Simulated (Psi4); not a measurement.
# CH4NSi (SMILES [H]/N=C/[SiH2]): UMS0/cc-pVDZ (Cholesky decomposition, IEF-PCM chloroform)

Aim: the vertical doublet–quartet gap of CH4NSi at UMS0/cc-pVDZ (Cholesky decomposition, IEF-PCM chloroform), from 2 runs. 

The results are computed with Psi4 1.11.

## Step 1: The molecule

The species is CH4NSi (7 atoms), meant as a doublet with charge 0. SMILES: `[H]/N=C/[SiH2]`. The shape is that of a GFN2-xTB optimisation.

Bond lengths: N1–C2 1.286 Å, C2–Si3 1.829 Å, N1–H4 1.018 Å, C2–H5 1.102 Å, Si3–H6 1.445 Å, Si3–H7 1.453 Å. Angles: N1–C2–Si3 119.7°, N1–C2–H5 123.0°, Si3–C2–H5 117.4°, C2–N1–H4 114.6°, C2–Si3–H6 123.1°, C2–Si3–H7 118.6°, H6–Si3–H7 118.3°.

## Step 2: A single-point energy at UMS0/cc-pVDZ (Cholesky decomposition, IEF-PCM chloroform)

Input file input.in:

```
memory 1600 MB

molecule mol {
  0 2
  N     -1.548860    -0.132150    -0.159430
  C     -0.314040    -0.117140    -0.518110
  Si     0.986230     0.201460     0.727650
  H     -2.206780    -0.315210    -0.914920
  H      0.010790    -0.289530    -1.556520
  H      0.698950     0.439760     2.123830
  H      2.373720     0.212800     0.297500
  units angstrom
  symmetry c1
}

set basis cc-pVDZ
set reference uks
set scf_type cd
set pcm true

pcm = {
  Units = Angstrom
  Medium {
    SolverType = IEFPCM
    Solvent = Chloroform
  }
  Cavity {
    Type = GePol
    RadiiSet = UFF
    Scaling = False
    Area = 0.5
    Mode = Implicit
  }
}

energy_value = energy('ms0')
print_variables()
```

The run is started by

```
psi4 -i input.in -o input.out -n 1
```

input.out:

```text
[...]
  Running in c1 symmetry.
[...]
  Nuclear repulsion =   91.149019540174649
[...]
  Multiplicity = 2
[...]
  Nalpha       = 16
  Nbeta        = 15
[...]
    Number of basis functions: 66
[...]
   @UKS iter   1:  -384.42533538583473   -1.65673e-01   1.16400e-02 ADIIS/DIIS
[...]
   @UKS iter  11:  -384.77529517585521   -8.29708e-08   8.42728e-07 DIIS
[...]
   @S^2 Observed:                7.786245134E-01
[...]
    Orbital Energies [Eh]
    ---------------------
    Alpha Occupied:
       1A    -65.781448     2A    -14.152808     3A    -10.076046
       4A     -5.224165     5A     -3.538161     6A     -3.532429
       7A     -3.531895     8A     -0.869611     9A     -0.597286
      10A     -0.486714    11A     -0.466524    12A     -0.351990
      13A     -0.342730    14A     -0.314103    15A     -0.230117
      16A     -0.174350
    Alpha Virtual:
      17A     -0.024579    18A      0.009318    19A      0.045685
      20A      0.061928    21A      0.105057    22A      0.149276
      23A      0.229956    24A      0.272433    25A      0.306577
[...]
  @UKS Final Energy:  -384.77529517585521
   => Energetics <=
    Nuclear Repulsion Energy =             91.1490195401746490
    One-Electron Energy =                -709.9212997257918687
    Two-Electron Energy =                 268.8301588209386637
    DFT Exchange-Correlation Energy =     -34.8287225231821580
    Empirical Dispersion Energy =           0.0000000000000000
    VV10 Nonlocal Energy =                  0.0000000000000000
    PCM Polarization Energy =              -0.0044512879945017
    Total Energy =                       -384.7752951758552058
[...]
 Multipole Moments:
 ------------------------------------------------------------------------------------
     Multipole            Electronic (a.u.)      Nuclear  (a.u.)        Total (a.u.)
 ------------------------------------------------------------------------------------
 L = 1.  Multiply by 2.5417464519 to convert [e a0] to [Debye]
 Dipole X            :         -0.2455946            0.6517961            0.4062015
 Dipole Y            :          0.0289366           -0.1081478           -0.0792112
 Dipole Z            :          0.2315645           -0.8009593           -0.5693949
 Magnitude           :                                                    0.7039067
[...]
```

It took 18 s on 1 thread of Intel Xeon Platinum 8488C (Sapphire Rapids), shared host; peak memory 1 GiB.

## Step 3: The quartet

Input file calc.dat:

```
memory 1600 MB

molecule mol {
  0 4
  N     -1.548860    -0.132150    -0.159430
  C     -0.314040    -0.117140    -0.518110
  Si     0.986230     0.201460     0.727650
  H     -2.206780    -0.315210    -0.914920
  H      0.010790    -0.289530    -1.556520
  H      0.698950     0.439760     2.123830
  H      2.373720     0.212800     0.297500
  symmetry c1
}

set basis cc-pVDZ
set reference uks
set scf_type cd
set pcm true

pcm = {
  Units = Angstrom
  Medium {
    SolverType = IEFPCM
    Solvent = Chloroform
  }
  Cavity {
    Type = GePol
    RadiiSet = UFF
    Scaling = False
    Area = 0.5
    Mode = Implicit
  }
}

E, wfn = energy('ms0', return_wfn=True)
```

The run is started by

```
psi4 -i calc.dat -o calc.out -n 1
```

calc.out:

```text
[...]
  Running in c1 symmetry.
[...]
  Nuclear repulsion =   91.149019540174649
[...]
  Multiplicity = 4
[...]
  Nalpha       = 17
  Nbeta        = 14
[...]
    Number of basis functions: 66
[...]
   @UKS iter   1:  -384.41688161513810   -1.57219e-01   8.83198e-03 DIIS/ADIIS
[...]
   @UKS iter  10:  -384.61528799740586   -2.03314e-08   5.77802e-07 DIIS
[...]
   @S^2 Observed:                3.764902570E+00
[...]
    Orbital Energies [Eh]
    ---------------------
    Alpha Occupied:
       1A    -65.778958     2A    -14.209556     3A    -10.041382
       4A     -5.219612     5A     -3.533076     6A     -3.528523
       7A     -3.527905     8A     -0.903044     9A     -0.619946
      10A     -0.495687    11A     -0.489662    12A     -0.381015
      13A     -0.349754    14A     -0.336997    15A     -0.300043
      16A     -0.183821    17A     -0.071935
    Alpha Virtual:
      18A      0.013052    19A      0.039926    20A      0.060808
      21A      0.100917    22A      0.141923    23A      0.232155
      24A      0.276831    25A      0.308422    26A      0.310776
[...]
  @UKS Final Energy:  -384.61528799740586
   => Energetics <=
    Nuclear Repulsion Energy =             91.1490195401746490
    One-Electron Energy =                -709.6544060100252409
    Two-Electron Energy =                 268.7285913205814722
    DFT Exchange-Correlation Energy =     -34.8344289689600188
    Empirical Dispersion Energy =           0.0000000000000000
    VV10 Nonlocal Energy =                  0.0000000000000000
    PCM Polarization Energy =              -0.0040638791767322
    Total Energy =                       -384.6152879974058578
[...]
 Multipole Moments:
 ------------------------------------------------------------------------------------
     Multipole            Electronic (a.u.)      Nuclear  (a.u.)        Total (a.u.)
 ------------------------------------------------------------------------------------
 L = 1.  Multiply by 2.5417464519 to convert [e a0] to [Debye]
 Dipole X            :         -1.3140401            0.6517961           -0.6622440
 Dipole Y            :         -0.0763954           -0.1081478           -0.1845432
 Dipole Z            :          0.0502840           -0.8009593           -0.7506753
 Magnitude           :                                                    1.0179080
[...]
```

Wall time 17 s (1 thread of Intel Xeon Platinum 8488C (Sapphire Rapids), shared host); peak memory 1 GiB.

## Step 4: Outcome

Level: UMS0/cc-pVDZ (Cholesky decomposition, IEF-PCM chloroform).

| quantity | value |
| --- | --- |
| doublet: total energy | -384.77530 Eh |
| doublet: dipole moment | 1.79 D |
| doublet: HOMO energy (highest over α and β) | -4.74 eV |
| doublet: LUMO energy (lowest over α and β) | -2.72 eV |
| doublet: solvent term in the energy | -11.7 kJ/mol |
| doublet: ⟨S²⟩ | 0.779 |
| quartet: total energy | -384.61529 Eh |
| quartet: dipole moment | 2.59 D |
| quartet: HOMO energy (highest over α and β) | -1.96 eV |
| quartet: solvent term in the energy | -10.7 kJ/mol |
| quartet: ⟨S²⟩ | 3.765 |
| vertical energy of the quartet above the doublet | 4.354 eV |

In words: At this shape the quartet lies 4.35 eV (100 kcal/mol) above the doublet.
